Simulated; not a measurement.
# CO (triplet): inputs that go wrong

3 inputs are run for CO (triplet) as typed; the log has to tell whether the result can be used and what must change.

Computed with an electronic-structure code, Gaussian basis. Level: the settings change from run to run.

6 further runs of the same task are left out: 1 for a mislabelled method, 2 that didn't finish, 3 set aside as unsound or not needed.

**1. What is computed**

The geometry is a PBE0/def2-TZVP stationary point (not a proven minimum) of the parent state, kept for this charge and spin.

2 atoms, charge 0, spin multiplicity 3.

Atoms are counted from 1 here; the program's logs count them from 0.

Bond lengths: O1–C2 1.123 Å.

**2. Try 1**

in.yaml

```yaml
crystal:
  periodic: [false, false, false]
  atoms:
    - {symbol: O, position_ang: [0.000000, 0.000000, 0.000000]}
    - {symbol: C, position_ang: [0.000000, 0.000000, 1.123387]}
basis:
  gaussian: {orbitals: cc-pVDZ}
magnetization: {spin_polarized: false, initial_magnetization: 2}
correlation: {active_space: {window: {electrons: 4, orbitals: 4}, states: [{multiplicity: 3, weights: [1, 1]}], root: 2}}
scf: {omitted_lower_state_checks: [cluster_reference]}
```

Command:

```sh
$ dft run in.yaml --threads 1 --pin off --events-out ev --progress --plain --max-ram 2176MiB
```

The log of the run:

```text
Error: the active space averages no state 2, counted from zero
```

Wall time 0.03 s (1 thread of Intel Xeon Platinum 8488C, shared host).

What is wrong: The run was refused. The root asked for lies beyond the states averaged. Cure: average more states or name a lower root.

**3. Try 2**

in.yaml

```yaml
crystal:
  periodic: [false, false, false]
  atoms:
    - {symbol: O, position_ang: [0.000000, 0.000000, 0.000000]}
    - {symbol: C, position_ang: [0.000000, 0.000000, 1.123387]}
basis:
  gaussian: {orbitals: 6-31G, point_charges: [{charge: -0.50, position_ang: [3.017, -0.416, -0.210]}]}
magnetization: {spin_polarized: false, initial_magnetization: 2}
correlation: {method: dmrg, electrons: all}
```

Launched as before.

The log of the run:

```text
Error: YAML parse error: error: line 9 column 23: unknown variant `dmrg`, expected one of mp2, rpa, ccsd, ccsd_t, bccd, bccd_t, ccsdt, ccsdt_q, ccsdt_q_b, ccsdtq, fci, sc_nevpt2, fic_nevpt4_sd, fic_mrcisd_q, fic_mrcisd_q_relaxed
 --> <input>:9:23
  |
7 |   gaussian: {orbitals: 6-31G, point_charges: [{charge: -0.50, position_ang: [3.017, -0.…
8 | magnetization: {spin_polarized: false, initial_magnetization: 2}
9 | correlation: {method: dmrg, electrons: all}
  |                       ^ unknown variant `dmrg`, expected one of mp2, rpa, ccsd, ccsd_t, bccd, bccd_t, ccsdt, ccsdt_q, ccsdt_q_b, ccsdtq, fci, sc_nevpt2, fic_nevpt4_sd, fic_mrcisd_q, fic_mrcisd_q_relaxed
```

Wall time 0.03 s (1 thread of Intel Xeon Platinum 8488C, shared host).

Diagnosis: The run was refused. The method's name isn't one that the program knows. To mend it, name one from the list in the message.

**4. Try 3**

in.yaml

```yaml
crystal:
  periodic: [false, false, false]
  atoms:
    - {symbol: O, position_ang: [0.000000, 0.000000, 0.000000]}
    - {symbol: C, position_ang: [0.000000, 0.000000, 1.123387]}
basis:
  gaussian: {orbitals: def2-SVP, point_charges: [{charge: 0.50, position_ang: [4.839, -0.118, 0.548]}]}
magnetization: {spin_polarized: true, initial_magnetization: 2}
correlation: {method: bccd_t, electrons: outside_noble_gas}
scf: {omitted_lower_state_checks: [cluster_reference]}
nroots: 3
```

The command is unchanged.

The log of the run:

```text
Error: YAML parse error: error: line 11 column 1: unknown field `nroots`, expected one of crystal, accuracy, basis, kpoints, hamiltonian, magnetization, projection, total_charge, correlation, batch, efield, external_charges, scf, relax, neb, saddle, md, ramp, phonons, dielectric, real_time, elastic, magnetic_configurations, gw, evaluate, workflow, output, checkpoint, execution
  --> <input>:11:1
   |
 9 | correlation: {method: bccd_t, electrons: outside_noble_gas}
10 | scf: {omitted_lower_state_checks: [cluster_reference]}
11 | nroots: 3
   | ^ unknown field `nroots`, expected one of crystal, accuracy, basis, kpoints, hamiltonian, magnetization, projection, total_charge, correlation, batch, efield, external_charges, scf, relax, neb, saddle, md, ramp, phonons, dielectric, real_time, elastic, magnetic_configurations, gw, evaluate, workflow, output, checkpoint, execution
```

Run time: 0.03 s. Hardware: 1 thread of Intel Xeon Platinum 8488C, shared host.

**Diagnosis.** The run was refused. The input holds a key that the program doesn't read here. To mend it, remove it or spell it as the reference does.

**5. How the runs ended**

| try | level | ended | cause | time |
| --- | --- | --- | --- | --- |
| 1 | CASSCF(4,4)/cc-pVDZ | refused | the root asked for lies beyond the states averaged | 0.03 s |
| 2 | 'dmrg'/6-31G | refused | the method's name isn't one that the program knows | 0.03 s |
| 3 | BCCD(T) on UHF/def2-SVP | refused | the input holds a key that the program doesn't read here | 0.03 s |

3 refused.
